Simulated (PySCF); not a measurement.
Caution: the restricted solution is unstable towards spin-unrestricted or complex orbitals, so a lower solution exists. The ground state of OH⁺ is the triplet (³Σ⁻); this closed-shell singlet is an excited state, and its gap lies between the two otherwise degenerate π orbitals, one filled and one left empty.

# HO, SMILES `[OH+]` (charge 1, multiplicity 1)

All values below come from B3LYP-D3(BJ)/def2-TZVP (PySCF).

```yaml
HOMO: -23.15 eV
LUMO: -20.74 eV
HOMO–LUMO gap: 2.41 eV
total_energy: -75.1732 Ha
cost: very roughly 1.5 core-seconds
```

```xyz
2

O      0.5207     0.0000     0.0000
H     -0.5207     0.0000     0.0000
```
Charge +1, spin multiplicity 1.
